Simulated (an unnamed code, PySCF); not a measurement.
Wanted: the gas-phase enthalpy of formation of [SiH3]C1=CCCC1 [cyclopenten-1-ylsilane] at 298 K. Reaction (SMILES): [SiH3]C1=CCCC1 [cyclopenten-1-ylsilane] + 6 C (CH4) → C=C (C2H4) + 4 CC (C2H6) + C[SiH3]; bond separation energy.

Structures are relaxed separately at B3LYP-D3(BJ)/def2-TZVP in the unnamed code, one conformer each, not searched for the lowest. Cores are frozen in the correlated levels unless marked. UHF or UKS for open shells. No spin-orbit coupling. Non-relativistic. CBS marks a two-point X^-3 extrapolation of the correlation energy; Hartree-Fock from the larger set. The bracket is a focal-point correction in the basis named. Thermal terms are rigid-rotor harmonic-oscillator values from B3LYP-D3(BJ) frequencies (unnamed code or PySCF) at 298.15 K and 1 atm. 1 Eh = 627.5095 kcal/mol. PBE is always shown; the other two functionals were drawn at random. The atomisation route leaves out scalar relativity and anharmonic zero-point terms, the atoms' spin-orbit terms, and in the frozen-core level the core correlation. Atomic data: G2/97 table in ASE, which holds older values for B and Si.

Tabulated enthalpies of formation of the partners: C (CH4) -17.8 kcal/mol, ATcT 1.112; C=C (C2H4) 12.6 kcal/mol, ATcT 1.112; CC (C2H6) -20.0 kcal/mol, ATcT 1.112; C[SiH3] -7.0 kcal/mol, G2/97 table. G2/97 and CRC values are older and not checked against later work.

```
level                                                                   computed ΔH of the reaction (kcal/mol)  ΔHf by atomisation and measured atoms (kcal/mol)
----------------------------------------------------------------------  --------------------------------------  ------------------------------------------------
PBE/def2-TZVPD (unnamed code)                                                                                   14.4                                              -2.0
wB97M-V/def2-TZVPD (unnamed code)                                                                               14.6                                              14.2
wB97X-V/def2-TZVPD (unnamed code)                                                                               14.1                                              12.9
RI-MP2/CBS(cc-pV(T+d)Z,cc-pV(Q+d)Z)+[CCSD(T)-MP2]/cc-pV(T+d)Z (unnamed code)                                    15.7                                              16.4
```

**Question.** Derive ΔHf from the reaction at each level, and compare how far the levels part by the two routes.

**Answer.** 
The partners sum to 32.4 kcal/mol (products minus other reactants), so ΔHf = (32.4 - ΔH):
- PBE/def2-TZVPD: 18.0
- wB97M-V/def2-TZVPD: 17.8
- wB97X-V/def2-TZVPD: 18.3
- RI-MP2/CBS(cc-pV(T+d)Z,cc-pV(Q+d)Z)+[CCSD(T)-MP2]/cc-pV(T+d)Z: 16.7
All levels span 1.6 kcal/mol by the reaction and 18.4 by atomisation; without PBE they span 1.6 and 3.5. The target has no sound value in the tables used.
